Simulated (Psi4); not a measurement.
**UHSE06/def2-TZVP run of CH4N (methyl amino radical)**

Aim: the vertical doublet–quartet gap of CH4N (methyl amino radical) at UHSE06/def2-TZVP, from 2 runs. 

The calculation is run with Psi4 1.11.

1 further run of the same task is left out (set aside as unsound or not needed).

### 1 The molecule

The species is CH4N (6 atoms), meant as a doublet with charge 0. SMILES: `C[NH]`. The coordinates come from a PBE0-D4/def2-TZVP relaxation.

Bond lengths: C1–N2 1.430 Å, C1–H3 1.101 Å, C1–H4 1.091 Å, C1–H5 1.101 Å, N2–H6 1.025 Å. Angles: C1–N2–H6 106.9°, N2–C1–H3 111.4°, N2–C1–H4 110.8°, N2–C1–H5 111.7°, H3–C1–H4 108.5°, H3–C1–H5 105.6°, H4–C1–H5 108.6°.

### 2 Energy and forces at UHSE06/def2-TZVP

Input file input.json:

```json
{
 "schema_name": "qcschema_input",
 "schema_version": 1,
 "molecule": {
  "schema_name": "qcschema_molecule",
  "schema_version": 2,
  "symbols": ["C", "N", "H", "H", "H", "H"],
  "geometry": [-0.12869035, -0.51646215, -0.44843201, -0.53706016, 0.79954312, 1.87536421, -0.50512379, 0.70581271, -2.09003709, -1.34718575, -2.17564169, -0.57390982, 1.8498529, -1.12835547, -0.64666428, 0.66820716, 2.31510348, 1.88349003],
  "molecular_charge": 0,
  "molecular_multiplicity": 2,
  "fix_symmetry": "c1"
 },
 "driver": "gradient",
 "model": {
  "method": "hse06",
  "basis": "def2-TZVP"
 },
 "keywords": {
  "reference": "uks",
  "puream": true,
  "e_convergence": 1e-09,
  "d_convergence": 1e-08,
  "scf_type": "pk",
  "dft_radial_points": 99,
  "dft_spherical_points": 590,
  "maxiter": 200
 }
}
```

Command:

```sh
$ psi4 --qcschema input.json -n 1 --memory 1600MB
```

stdout:

```text
[...]
  Running in c1 symmetry.
[...]
  Nuclear repulsion =   36.269361590304371
[...]
  Multiplicity = 2
[...]
  Nalpha       = 9
  Nbeta        = 8
[...]
    Number of basis functions: 86
[...]
   @UKS iter   1:   -94.90251422842174   -3.32282e-01   7.72553e-03 ADIIS/DIIS
[...]
   @UKS iter  12:   -95.12138545489137   -7.67386e-13   3.98220e-09 DIIS
[...]
   @S^2 Observed:                7.544143587E-01
[...]
    Orbital Energies [Eh]
    ---------------------
    Alpha Occupied:
       1A    -14.383920     2A    -10.229904     3A     -0.896741
       4A     -0.660116     5A     -0.474095     6A     -0.445207
       7A     -0.404835     8A     -0.288053     9A     -0.271747
    Alpha Virtual:
      10A      0.031633    11A      0.068840    12A      0.106653
      13A      0.114439    14A      0.141051    15A      0.213200
      16A      0.217280    17A      0.295576    18A      0.347051
      19A      0.369063    20A      0.376135    21A      0.394556
      22A      0.442039    23A      0.463196    24A      0.491622
      25A      0.506531    26A      0.586833    27A      0.654720
[...]
  @UKS Final Energy:   -95.12138545489137
   => Energetics <=
    Nuclear Repulsion Energy =             36.2693615903043707
    One-Electron Energy =                -199.4028876723543817
    Two-Electron Energy =                  78.6598786889860548
    DFT Exchange-Correlation Energy =     -10.6477380618273969
    Empirical Dispersion Energy =           0.0000000000000000
    VV10 Nonlocal Energy =                  0.0000000000000000
    Total Energy =                        -95.1213854548913673
[...]
 Multipole Moments:
 ------------------------------------------------------------------------------------
     Multipole            Electronic (a.u.)      Nuclear  (a.u.)        Total (a.u.)
 ------------------------------------------------------------------------------------
 L = 1.  Multiply by 2.5417464519 to convert [e a0] to [Debye]
 Dipole X            :         -0.4021269            0.8852400            0.4831131
 Dipole Y            :          0.5818940           -0.4528197            0.1290743
 Dipole Z            :          1.3863421           -1.9943435           -0.6080014
 Magnitude           :                                                    0.7872256
[...]
  -Total Gradient:
     Atom            X                  Y                   Z
    ------   -----------------  -----------------  -----------------
       1        0.000090424135     0.000154973488     0.000270785372
       2       -0.000355032595    -0.000286379289     0.000047122210
       3       -0.000046136024     0.000137151539    -0.000154779130
       4       -0.000121501992    -0.000137557938     0.000009579825
       5        0.000177031209    -0.000032799395    -0.000046499582
       6        0.000264612091     0.000170637680    -0.000133550260
[...]
```

The result, in JSON:

```text
{
 "driver": "gradient",
 "model": {
  "method": "hse06",
  "basis": "def2-TZVP"
 },
 "success": true,
 "return_result": [9.042413516388516e-05, 0.00015497348842324205, 0.00027078537215399594, -0.0003550325948785127, -0.0002863792894916839, 4.7122209570149565e-05, -4.613602426455088e-05, 0.00013715153919181822, -0.00015477912969122376, -0.00012150199212843105, -0.00013755793786382475, 9.579825173978637e-06, 0.00017703120882298085, -3.279939514818503e-05, -4.649958230511925e-05, 0.00026461209068595615, 0.00017063768044600636, -0.00013355026035295758],
 "properties": {
  "calcinfo_nbasis": 86,
  "calcinfo_nmo": 86,
  "calcinfo_nalpha": 9,
  "calcinfo_nbeta": 8,
  "calcinfo_natom": 6,
  "nuclear_repulsion_energy": 36.26936159030437,
  "return_energy": -95.12138545489137,
  "return_gradient": [9.042413516388516e-05, 0.00015497348842324205, 0.00027078537215399594, -0.0003550325948785127, -0.0002863792894916839, 4.7122209570149565e-05, -4.613602426455088e-05, 0.00013715153919181822, -0.00015477912969122376, -0.00012150199212843105, -0.00013755793786382475, 9.579825173978637e-06, 0.00017703120882298085, -3.279939514818503e-05, -4.649958230511925e-05, 0.00026461209068595615, 0.00017063768044600636, -0.00013355026035295758],
  "scf_one_electron_energy": -199.40288767235438,
  "scf_two_electron_energy": 78.65987868898605,
  "scf_xc_energy": -10.647738061827397,
  "scf_dipole_moment": [0.4831130779589681, 0.12907426141506273, -0.6080014179103497],
  "scf_total_energy": -95.12138545489137,
  "scf_total_gradient": [9.042413516388516e-05, 0.00015497348842324205, 0.00027078537215399594, -0.0003550325948785127, -0.0002863792894916839, 4.7122209570149565e-05, -4.613602426455088e-05, 0.00013715153919181822, -0.00015477912969122376, -0.00012150199212843105, -0.00013755793786382475, 9.579825173978637e-06, 0.00017703120882298085, -3.279939514818503e-05, -4.649958230511925e-05, 0.00026461209068595615, 0.00017063768044600636, -0.00013355026035295758],
  "scf_iterations": 12
 }
}
```

It took 40 s on 1 thread of Intel Xeon 6975P-C (Granite Rapids), shared host; peak memory 0.78 GiB.

### 3 The quartet, same level

Input file ch4n.py:

```python
import psi4

psi4.set_memory(1600000000)
psi4.set_num_threads(1)
psi4.core.set_output_file('output.dat', False)

molecule = psi4.geometry("""
0 4
C     -0.12869035    -0.51646215    -0.44843201
N     -0.53706016     0.79954312     1.87536421
H     -0.50512379     0.70581271    -2.09003709
H     -1.34718575    -2.17564169    -0.57390982
H      1.84985290    -1.12835547    -0.64666428
H      0.66820716     2.31510348     1.88349003
units au
symmetry c1
no_reorient
no_com
""")

options = {'basis': 'def2-TZVP', 'reference': 'uks', 'puream': True, 'e_convergence': 1e-09, 'd_convergence': 1e-08, 'scf_type': 'pk', 'dft_radial_points': 99, 'dft_spherical_points': 590, 'maxiter': 200}
psi4.set_options(options)

result, w = psi4.gradient('hse06', molecule=molecule, return_wfn=True)
psi4.oeprop(w, 'QUADRUPOLE', 'DIPOLE', 'LOWDIN_CHARGES')
print('gradient / Eh bohr^-1')
print(result.np.round(6))
print(f'energy = {w.energy():.10f} Eh')
for k, v in sorted(psi4.core.scalar_variables().items()):
    print(f'{k:45s} {v:18.10f}')
```

Command:

```sh
$ python ch4n.py
```

output.dat, shortened:

```text
[...]
  Running in c1 symmetry.
[...]
  Nuclear repulsion =   36.269361590304371
[...]
  Multiplicity = 4
[...]
  Nalpha       = 10
  Nbeta        = 7
[...]
    Number of basis functions: 86
[...]
   @UKS iter   1:   -94.66864732096803   -9.84148e-02   7.00735e-03 ADIIS/DIIS
[...]
   @UKS iter  13:   -94.86341274949642   -7.20490e-12   6.89112e-09 DIIS
[...]
   @S^2 Observed:                3.757764563E+00
[...]
  @UKS Final Energy:   -94.86341274949642
   => Energetics <=
    Nuclear Repulsion Energy =             36.2693615903043707
    One-Electron Energy =                -197.7428754846924335
    Two-Electron Energy =                  77.1634769547194992
    DFT Exchange-Correlation Energy =     -10.5533758098278412
    Empirical Dispersion Energy =           0.0000000000000000
    VV10 Nonlocal Energy =                  0.0000000000000000
    Total Energy =                        -94.8634127494964190
[...]
  -Total Gradient:
     Atom            X                  Y                   Z
    ------   -----------------  -----------------  -----------------
       1        0.034710763291     0.024177709514    -0.022841507440
       2        0.008733482828     0.067494096754     0.071413381813
       3        0.006113639852    -0.015853521485    -0.004814031196
       4        0.002156154283     0.004975024836     0.002690423826
       5       -0.010028145115    -0.003796493611    -0.014900978487
       6       -0.041700443705    -0.077006107807    -0.031536088892
[...]
 Multipole Moments:
 ------------------------------------------------------------------------------------
     Multipole            Electronic (a.u.)      Nuclear  (a.u.)        Total (a.u.)
 ------------------------------------------------------------------------------------
 L = 1.  Multiply by 2.5417464519 to convert [e a0] to [Debye]
 Dipole X            :          3.1476813           -3.8658127           -0.7181314
 Dipole Y            :         -3.4023378            2.2149480           -1.1873898
 Dipole Z            :         -9.3803145            9.0098362           -0.3704783
 Magnitude           :                                                    1.4362665
 L = 2.  Multiply by 1.3450342976 to convert [e a0^2] to [Debye ang]
 Quadrupole XX       :        -21.1219370            8.0569186          -13.0650184
 Quadrupole XY       :         -1.2482457           -0.5728893           -1.8211350
[...]
```

On the terminal:

```text
gradient / Eh bohr^-1
[[ 0.034711  0.024178 -0.022842]
 [ 0.008733  0.067494  0.071413]
 [ 0.006114 -0.015854 -0.004814]
 [ 0.002156  0.004975  0.00269 ]
 [-0.010028 -0.003796 -0.014901]
 [-0.0417   -0.077006 -0.031536]]
energy = -94.8634127495 Eh
CURRENT ENERGY                                    -94.8634127495
CURRENT REFERENCE ENERGY                          -94.8634127495
DD SOLVATION ENERGY                                 0.0000000000
DFT FUNCTIONAL TOTAL ENERGY                       -94.8634127495
DFT TOTAL ENERGY                                  -94.8634127495
DFT VV10 ENERGY                                     0.0000000000
DFT XC ENERGY                                     -10.5533758098
GRID ELECTRONS ALPHA                                9.9999997691
GRID ELECTRONS BETA                                 7.0000000429
GRID ELECTRONS TOTAL                               16.9999998120
NUCLEAR REPULSION ENERGY                           36.2693615903
ONE-ELECTRON ENERGY                              -197.7428754847
PCM POLARIZATION ENERGY                             0.0000000000
PE ENERGY                                           0.0000000000
SCF ITERATION ENERGY                              -94.8634127495
SCF ITERATIONS                                     13.0000000000
SCF TOTAL ENERGY                                  -94.8634127495
TWO-ELECTRON ENERGY                                77.1634769547
XC GRID RADIAL POINTS                              99.0000000000
XC GRID SPHERICAL POINTS                          590.0000000000
XC GRID TOTAL POINTS                           335859.0000000000
```

Wall time 35 s (1 thread of Intel Xeon 6975P-C (Granite Rapids), shared host); peak memory 0.78 GiB.

### 4 What came out

Level: UHSE06/def2-TZVP.

| quantity | value |
| --- | --- |
| doublet: total energy | -95.12139 Eh |
| doublet: dipole moment | 2.00 D |
| doublet: HOMO energy (highest over α and β) | -7.27 eV |
| doublet: LUMO energy (lowest over α and β) | -2.47 eV |
| doublet: ⟨S²⟩ | 0.754 |
| doublet: largest force on an atom | 0.024 eV/Å |
| quartet: total energy | -94.86341 Eh |
| quartet: dipole moment | 3.65 D |
| quartet: HOMO energy (highest over α and β) | -1.08 eV |
| quartet: ⟨S²⟩ | 3.758 |
| quartet: largest force on an atom | 5.073 eV/Å |
| vertical energy of the quartet above the doublet | 7.020 eV |

**Reading.** At this shape the quartet lies 7.02 eV (162 kcal/mol) above the doublet.
